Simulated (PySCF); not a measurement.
Species: C3H9OS (charge +1).
SMILES with atom numbers: `[CH3:1][S+:2]([CH3:3])([CH3:4])=[O:5]` (hydrogens: H6, H7, H8 on C1; H9, H10, H11 on C3; H12, H13, H14 on C4)

Cartesian coordinates in Å at the PBE0-D3(BJ)/def2-SVP level; atoms count from 1:
```xyz
14
C3H9OS angstrom
C      1.543   -0.338   -0.458
S      0.067   -0.166    0.509
C     -1.193   -1.080   -0.338
C     -0.399    1.541    0.408
O      0.245   -0.611    1.880
H      1.377   -0.003   -1.491
H      2.314    0.263    0.045
H      1.816   -1.403   -0.416
H     -2.114   -0.950    0.249
H     -1.315   -0.721   -1.369
H     -0.881   -2.134   -0.310
H     -0.536    1.851   -0.637
H      0.405    2.110    0.898
H     -1.329    1.641    0.986
```

Theory: core-valence-separated Tamm–Dancoff BHandHLYP/aug-pcX-1 (pcseg-1 on H, def2-SVPD on S) in PySCF, non-relativistic, gas phase, PBE0-D3(BJ)/def2-SVP geometry.

Computed oxygen K-edge spectrum, Gaussian lines of 0.8 eV full width, highest printed point 100; it ends one width below the last computed root. The energies are unshifted.

(photon energy (eV), absorption): (530.1, 1), (530.2, 2), (530.3, 4), (530.4, 8), (530.5, 15), (530.6, 26), (530.7, 40), (530.8, 56), (530.9, 72), (531.0, 86), (531.1, 94), (531.2, 93), (531.3, 86), (531.4, 72), (531.5, 55), (531.6, 39), (531.7, 25), (531.8, 15), (531.9, 8), (532.0, 4), (532.1, 2), (532.2, 1), (532.3, 1), (532.4, 3), (532.5, 5), (532.6, 10), (532.7, 18), (532.8, 30), (532.9, 46), (533.0, 63), (533.1, 80), (533.2, 94), (533.3, 100), (533.4, 98), (533.5, 88), (533.6, 73), (533.7, 55), (533.8, 39), (533.9, 25), (534.0, 16), (534.1, 10), (534.2, 8), (534.3, 6), (534.4, 6), (534.5, 6), (534.6, 5), (534.7, 5), (534.8, 4), (534.9, 3), (535.0, 2), (535.1, 2), (535.2, 2), (535.3, 3)

Task: Where are the maxima, and which lines make them up?

Result: 2 maxima:
- 531.1 eV: O5 (oxygen bonded to S), 531.15 eV, f = 0.046, 100 % of the height at the exact maximum
- 533.3 eV: O5 (oxygen bonded to S), 533.33 eV, f = 0.048, sum of 2, 100 % of the height at the exact maximum

Roots within 0.03 eV on the same or equivalent atoms count as one line; shares under 12 % aren't listed.

Vibrational structure and lifetime widths aren't in the curve. The ionisation threshold wasn't computed; near and above it a finite basis only mimics Rydberg series and continuum.

The PySCF run behind this (14 atoms in its input) took 38 s (wall time) on one thread (processor not recorded).
